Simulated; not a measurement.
Reaction (substitution at a C–C bond): `CCCC(C)(C)C` + `C=C1C=C1O` → `C=C1C=C1OC` + `CCCC(C)C`

Isolated molecules relaxed with PBE0-D4/def2-TZVP; ΔE leaves out vibrations. CBS: MP2 limit from def2 TZ/QZ plus the TZ coupled-cluster correction, frozen cores. DFT in def2-TZVPP. B3LYP here is the variant with VWN-RPA as its local correlation; programs differ in this. Each species was taken in one conformer, which may not be the lowest.

CCSD(T)/CBS gives +52.0 kJ/mol.

Problem. Another level gave +31.2 kJ/mol. Which?
A. B3LYP/def2-TZVPP
B. HF/def2-TZVPP
C. B3LYP-D4/def2-TZVPP
D. CCSD/def2-TZVPP

Solution. B. HF/def2-TZVPP 31.2, CCSD/def2-TZVPP 48.6, B3LYP-D4 40.2, B3LYP 35.3 kJ/mol.

Largest T1 diagnostic among the species: 0.013.

From PBE to PBE0 (25 % exact exchange), in def2-TZVPP and without D4, ΔE moves by +3.1 kJ/mol. In def2-TZVPP, CCSD(T) changes the Hartree–Fock value by +18.9 kJ/mol (the triples alone add +1.5 kJ/mol) and MP2 changes it by +25.2 kJ/mol.

CCSD(T)/CBS has its own doubt, a few kJ/mol and more with outer-core shells, so smaller differences from it don't rank the levels.

Wall time of a run on species here: PBE0-D4/def2-TZVP vibrational analysis, 1.9 min. It ran on 2 threads of Arm Neoverse V2. Shared host; development build.
